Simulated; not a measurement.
A run for the program: R-B3LYP/def2-TZVPPD on CH6Si (SMILES C[SiH3]). Files ending in .json are basis or fitting sets from the Basis Set Exchange.

Input:
```yaml
crystal:
  periodic: [false, false, false]
  atoms:
    - {symbol: C, position_ang: [-1.41403313, -0.52140670, 3.72084854]}
    - {symbol: Si, position_ang: [0.37569988, -0.05372470, 3.43322321]}
    - {symbol: H, position_ang: [-1.48765797, -1.50302828, 4.19279357]}
    - {symbol: H, position_ang: [-1.94880112, -0.55160050, 2.77167484]}
    - {symbol: H, position_ang: [-1.90455939, 0.20344069, 4.37329635]}
    - {symbol: H, position_ang: [1.11370235, -0.00860146, 4.72218568]}
    - {symbol: H, position_ang: [0.49657200, 1.28411214, 2.80366812]}
    - {symbol: H, position_ang: [1.06377708, -1.03762283, 2.56147042]}
basis:
  gaussian:
    orbitals: def2-TZVPPD.json
hamiltonian:
  xc: {name: B3LYP}
scf: {lower_state_search: off}
```

The head of its log:

```
Functional definition: B3LYP
[...]
these checks for a lower state are left out or cut short: stability, starts, cluster_reference, orbital_swaps, neighbouring_geometries, increment
integrals: 0.07 GiB planned
843 factors; their error is unknown
mean field: 0.76 GiB planned
mean field evaluation 1: about -9008.0967 eV, gradient 5.2e1 eV
mean field evaluation 2: about -9004.3503 eV, gradient 5.9e1 eV
```

Question: What total energy does the run end on?

Answer: -331.2622 hartree.
